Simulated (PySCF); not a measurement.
H₂S, triplet, at the geometry of the source list (a higher spin typed on purpose: for a closed-shell molecule this is an excited state). Base run: DF-BLYP/aug-cc-pVDZ run with PySCF.

Here is a job for PySCF.
```python
from pyscf import gto, scf, dft
import numpy

mol = gto.Mole()
mol.atom = '''
    S    -0.03610000    0.61230000   -0.00000000
    H    -0.93710000   -0.36240000   -0.00000000
    H     0.97320000   -0.24990000    0.00000000
'''
mol.basis = 'aug-cc-pvdz'
mol.spin = 2
mol.verbose = 4
mol.build()
print('smallest overlap eigenvalue', numpy.linalg.eigvalsh(mol.intor('int1e_ovlp'))[0])

mf = dft.UKS(mol)
mf.xc = 'blyp'
mf = mf.density_fit(auxbasis='def2-universal-jkfit')
mf.kernel()
mf.analyze()
```

Each row names what was changed in the base input (with any setting that the change needs). The threshold rows call `scf.addons.remove_linear_dep_(mf, threshold=t, lindep=t)`, with `lindep`, which decides whether the removal is switched on at all, set to the same value as the threshold.

| change | ΔE vs base (mEh) | basis functions | orbitals kept | dipole (D) | SCF cycles | outcome |
|---|---|---|---|---|---|---|
| base | 0.000 | 45 | 45 | 1.22 | 11 | converged |
| remove_linear_dep_ threshold = 1e-5 | 0.000 | 45 | 45 | 1.22 | 11 | converged |
| uncontracted = on (with mol.basis = 'unc-aug-cc-pvdz') | -10.697 | 72 | 72 | 1.23 | 17 | converged |
| cart = on | -1.104 | 47 | 47 | 1.15 | 18 | converged |
| remove_linear_dep_ threshold = 1e-4 | 0.000 | 45 | 45 | 1.22 | 11 | converged |
| remove_linear_dep_ threshold = 1e-2 | - | 45 | - | - | 50 | not converged |
| remove_linear_dep_ threshold = 1e-6 | 0.000 | 45 | 45 | 1.22 | 11 | converged |
| remove_linear_dep_ threshold = 1e-8 | 0.000 | 45 | 45 | 1.22 | 11 | converged |
| remove_linear_dep_ threshold = 1e-3 | - | 45 | - | - | 50 | not converged |

Open shells are given as the SCF converged; they aren't shown to be the lowest states, and a large step between rows can be another state.
